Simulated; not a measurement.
**Nudged elastic band run: C₂H₆Al**

Input file:

```yaml
crystal:
  periodic: [false, false, false]
  atoms:
    - { symbol: C, position_ang: [-0.490971, 0.615397, -0.568271] }
    - { symbol: C, position_ang: [0.638765, -0.365324, -0.257516] }
    - { symbol: Al, position_ang: [0.596263, -1.167575, 1.552753] }
    - { symbol: H, position_ang: [-1.474034, 0.139999, -0.493133] }
    - { symbol: H, position_ang: [-0.409742, 1.029045, -1.579772] }
    - { symbol: H, position_ang: [-0.496725, 1.461165, 0.126352] }
    - { symbol: H, position_ang: [0.653314, -1.18537, -0.988488] }
    - { symbol: H, position_ang: [1.616981, 0.121693, -0.376473] }
    - { symbol: H, position_ang: [-0.545251, -0.69533, 2.567447] }
magnetization:
  spin_polarized: true
  initial_magnetization: 1
basis:
  gaussian: { orbitals: def2-SVP }
hamiltonian:
  xc: { name: BHLYP }
  dispersion: d4
neb:
  order_check: false
  images: 7
  f_tol: 0.05
  max_iterations: 60
  final_atoms:
    - { symbol: C, position_ang: [-0.51244214, 0.7382509, -0.81237734] }
    - { symbol: C, position_ang: [0.35230401, -0.24149243, -0.02828454] }
    - { symbol: Al, position_ang: [-0.14227496, -0.71011527, 1.82582775] }
    - { symbol: H, position_ang: [-1.54031465, 0.37663776, -0.91523691] }
    - { symbol: H, position_ang: [-0.12867002, 0.91144308, -1.82346341] }
    - { symbol: H, position_ang: [-0.56867755, 1.71284807, -0.31753519] }
    - { symbol: H, position_ang: [0.426844, -1.20375779, -0.55722931] }
    - { symbol: H, position_ang: [1.39003897, 0.11977968, 0.03419053] }
    - { symbol: H, position_ang: [0.81179234, -1.74989399, 2.57700743] }
  initial_path:
    images:
      - { positions_ang: [[-0.490971, 0.615397, -0.568271], [0.638765, -0.365324, -0.257516], [0.596263, -1.167575, 1.552753], [-1.474034, 0.139999, -0.493133], [-0.409742, 1.029045, -1.579772], [-0.496725, 1.461165, 0.126352], [0.653314, -1.18537, -0.988488], [1.616981, 0.121693, -0.376473], [-0.545251, -0.69533, 2.567447]] }
      - { positions_ang: [[-0.49197884, 0.60137292, -0.57899636], [0.61901381, -0.36943328, -0.26050857], [0.48199256, -1.2056538, 1.52293236], [-1.46428987, 0.12576127, -0.55445222], [-0.3788124, 1.04777549, -1.58528894], [-0.53339543, 1.44412301, 0.13601661], [0.66231139, -1.17273598, -1.00740629], [1.60390907, 0.13669889, -0.32236987], [-0.41015029, -0.65420851, 2.63297227]] }
      - { positions_ang: [[-0.49298667, 0.58734884, -0.58972171], [0.59926262, -0.37354257, -0.26350113], [0.36772212, -1.2437326, 1.49311172], [-1.45454575, 0.11152353, -0.61577145], [-0.34788279, 1.06650598, -1.59080588], [-0.57006586, 1.42708103, 0.14568121], [0.67130878, -1.16010196, -1.02632458], [1.59083713, 0.15170478, -0.26826673], [-0.27504958, -0.61308702, 2.69849755]] }
      - { positions_ang: [[-0.49399451, 0.57332476, -0.60044707], [0.57951144, -0.37765185, -0.2664937], [0.25345168, -1.28181141, 1.46329109], [-1.44480162, 0.0972858, -0.67709067], [-0.31695319, 1.08523646, -1.59632282], [-0.60673628, 1.41003904, 0.15534582], [0.68030617, -1.14746794, -1.04524287], [1.5777652, 0.16671067, -0.2141636], [-0.13994888, -0.57196554, 2.76402282]] }
      - { positions_ang: [[-0.49500235, 0.55930068, -0.61117242], [0.55976025, -0.38176114, -0.26948626], [0.13918124, -1.31989021, 1.43347045], [-1.4350575, 0.08304806, -0.7384099], [-0.28602358, 1.10396695, -1.60183976], [-0.64340671, 1.39299705, 0.16501043], [0.68930356, -1.13483391, -1.06416116], [1.56469327, 0.18171656, -0.16006047], [-0.00484817, -0.53084405, 2.8295481]] }
      - { positions_ang: [[-0.4993623, 0.60403823, -0.66147365], [0.50789619, -0.34669396, -0.20918583], [0.06881719, -1.16744647, 1.53155977], [-1.46137179, 0.15644549, -0.78261665], [-0.24668519, 1.05583598, -1.65724568], [-0.62472442, 1.47295981, 0.04437402], [0.62368867, -1.15206488, -0.9374282], [1.52102969, 0.16623234, -0.11149772], [0.19931196, -0.83560654, 2.76641293]] }
      - { positions_ang: [[-0.50372225, 0.64877579, -0.71177488], [0.45603213, -0.31162678, -0.1488854], [-0.00154686, -1.01500274, 1.6296491], [-1.48768608, 0.22984291, -0.8268234], [-0.2073468, 1.00770501, -1.71265159], [-0.60604213, 1.55292256, -0.07626238], [0.55807378, -1.16929585, -0.81069523], [1.47736612, 0.15074812, -0.06293497], [0.40347209, -1.14036902, 2.70327776]] }
      - { positions_ang: [[-0.5080822, 0.69351335, -0.76207611], [0.40416807, -0.27655961, -0.08858497], [-0.07191091, -0.862559, 1.72773842], [-1.51400036, 0.30324033, -0.87103016], [-0.16800841, 0.95957404, -1.7680575], [-0.58735984, 1.63288532, -0.19689879], [0.49245889, -1.18652682, -0.68396227], [1.43370254, 0.1352639, -0.01437222], [0.60763221, -1.44513151, 2.6401426]] }
      - { positions_ang: [[-0.51244214, 0.7382509, -0.81237734], [0.35230401, -0.24149243, -0.02828454], [-0.14227496, -0.71011527, 1.82582775], [-1.54031465, 0.37663776, -0.91523691], [-0.12867002, 0.91144308, -1.82346341], [-0.56867755, 1.71284807, -0.31753519], [0.426844, -1.20375779, -0.55722931], [1.39003897, 0.11977968, 0.03419053], [0.81179234, -1.74989399, 2.57700743]] }
```

Command:

```bash
$ dft run input.yaml --threads 2 --pin off --max-ram 3072MiB --backend cpu --events-out ev --progress --plain --runs-dir out
```

Output, in part (warnings, iteration lines, the closing report on the highest movable image, with atoms numbered from 0):

```
NEB end point (image 0): max|allowed force component| = 1.425e-2 eV/Å (the criterion of neb.relax_end_points is 1.000e-2)
NEB end point (image 8): max|allowed force component| = 2.429e-3 eV/Å (the criterion of neb.relax_end_points is 1.000e-2)
NEB iter   1: max|band force component| = 1.352e1 eV/Å  barrier→ = 2.7071 eV  barrier← = 2.7253 eV  Δτ_max = 0.2000 Å  (298 SCF iters)
NEB iter   2: max|band force component| = 5.123e0 eV/Å  barrier→ = 0.7484 eV  barrier← = 0.7666 eV  Δτ_max = 0.1971 Å  (230 SCF iters)
NEB iter   3: max|band force component| = 2.109e0 eV/Å  barrier→ = 0.2022 eV  barrier← = 0.2205 eV  Δτ_max = 0.0968 Å  (233 SCF iters)
NEB iter   4: max|band force component| = 7.030e-1 eV/Å  barrier→ = 0.0415 eV  barrier← = 0.0598 eV  Δτ_max = 0.0504 Å  (227 SCF iters)
NEB iter   5: max|band force component| = 1.904e-1 eV/Å  barrier→ = 0.0279 eV  barrier← = 0.0462 eV  CI = image 5  Δτ_max = 0.1182 Å  (229 SCF iters)
NEB iter   6: max|band force component| = 1.517e-1 eV/Å  barrier→ = 0.0281 eV  barrier← = 0.0464 eV  CI = image 5  Δτ_max = 0.0391 Å  (224 SCF iters)
NEB iter   7: max|band force component| = 8.335e-2 eV/Å  barrier→ = 0.0274 eV  barrier← = 0.0457 eV  CI = image 5  Δτ_max = 0.0167 Å  (198 SCF iters)
NEB iter   8: max|band force component| = 1.288e-2 eV/Å  barrier→ = 0.0273 eV  barrier← = 0.0455 eV  CI = image 5  Δτ_max = 0.0000 Å  (396 SCF iters)
Total energy: -8762.34985628 eV, -322.0104178842 hartree
Atom 0 at    -0.526779     0.656631    -0.729741 Å, force     0.000257    -0.009517    -0.000573 eV/Å
Atom 1 at     0.456053    -0.372069    -0.165761 Å, force    -0.006067     0.005918     0.003499 eV/Å
Atom 2 at    -0.126504    -1.251035     1.514327 Å, force     0.003260     0.002171     0.005860 eV/Å
Atom 3 at    -1.496980     0.206444    -0.964342 Å, force     0.004596     0.000455     0.000093 eV/Å
Atom 4 at    -0.154115     1.112952    -1.652767 Å, force     0.002276     0.002098    -0.002842 eV/Å
Atom 5 at    -0.713674     1.475069    -0.026461 Å, force    -0.003170     0.003426     0.003961 eV/Å
Atom 6 at     0.648468    -1.146631    -0.918350 Å, force    -0.002276    -0.004066    -0.005022 eV/Å
Atom 7 at     1.424661     0.103307     0.037585 Å, force     0.003761     0.001499    -0.000283 eV/Å
Atom 8 at     0.577470    -0.830967     2.888410 Å, force    -0.002636    -0.001983    -0.004693 eV/Å
Dipole moment:    -0.011242    -0.007644    -0.138060 e Å
```

It converged. A vibrational analysis at the climbing image gives one clearly imaginary mode, 124i cm⁻¹: a first-order saddle point.

Final band (atoms are numbered from 1 in the order of the input):

```json
{"image": "0", "path coordinate (Å)": "0.00", "energy (eV)": "0.000", "dihedral H7–C2–Al3–H9 (°)": "-127"}
{"image": "1", "path coordinate (Å)": "0.37", "energy (eV)": "-0.001", "dihedral H7–C2–Al3–H9 (°)": "-148"}
{"image": "2", "path coordinate (Å)": "0.75", "energy (eV)": "0.000", "dihedral H7–C2–Al3–H9 (°)": "-168"}
{"image": "3", "path coordinate (Å)": "1.12", "energy (eV)": "0.009", "dihedral H7–C2–Al3–H9 (°)": "171"}
{"image": "4", "path coordinate (Å)": "1.50", "energy (eV)": "0.021", "dihedral H7–C2–Al3–H9 (°)": "151"}
{"image": "5", "path coordinate (Å)": "1.87", "energy (eV)": "0.027", "dihedral H7–C2–Al3–H9 (°)": "131"}
{"image": "6", "path coordinate (Å)": "2.32", "energy (eV)": "0.018", "dihedral H7–C2–Al3–H9 (°)": "106"}
{"image": "7", "path coordinate (Å)": "2.77", "energy (eV)": "-0.005", "dihedral H7–C2–Al3–H9 (°)": "81"}
{"image": "8", "path coordinate (Å)": "3.21", "energy (eV)": "-0.018", "dihedral H7–C2–Al3–H9 (°)": "55"}
```

Run time: 95 s on 2 threads of Intel(R) Xeon(R) Platinum 8488C (Sapphire Rapids) (shared host), peak memory 0.2 GiB.
